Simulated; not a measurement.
# Abstraction of Cl: C2H2ClF + C2HF2 → C2H2F + C2HClF2

Species: C2H2ClF (fluorochloroethylene) `C=C(F)Cl`, singlet; C2HF2 `[CH]=C(F)F`, doublet; C2H2F `C=[C]F`, doublet; C2HClF2 `FC(F)=CCl`, singlet. A radical takes Cl: the energy is the difference in strength between two C–Cl bonds in different surroundings.

Shapes, held fixed at every level: PBE0-D4/def2-TZVP. Programs: an electronic-structure code. The zero-point and thermal change to 298 K, harmonic and unscaled (PBE0-D4/def2-TZVP), is +2.0 kJ/mol.

| level | kind | ΔH(298 K) (kJ/mol) |
| --- | --- | --- |
| HF/def2-TZVPP | Hartree–Fock | +0.9 |
| PBE-D4/def2-TZVPP | GGA | -1.8 |
| r2SCAN-D4/def2-TZVPP | meta-GGA | +3.0 |
| B3LYP-D4/def2-TZVPP | global hybrid | -0.3 |
| BHLYP-D4/def2-TZVPP | global hybrid | +1.1 |
| PBE0-D4/def2-TZVPP | global hybrid | -0.9 |
| r2SCAN0-D4/def2-TZVPP | global hybrid | +1.6 |
| B2PLYP/def2-TZVPP | double hybrid | +0.2 |

B2PLYP/def2-TZVPP gives ΔH(298 K) = +0.2 kJ/mol; the levels span -1.8 to +3.0. That is about zero within the method's error. They disagree on the sign: 5 of 8 are positive. The median of the levels is +0.5. No measured value is set beside it here. Spin contamination: C2HF2 (⟨S²⟩ up to 0.90), C2H2F (⟨S²⟩ up to 0.93). Open shells run unrestricted.

Cost: 36 timed runs behind this (inputs of 5 to 6 atoms) needed 1.3 s to 1.7 min of wall time each (median 3.4 s), on 2 to 4 threads of Intel Xeon Platinum 8488C (where recorded). Some hosts were shared with other jobs. The program was a development build.
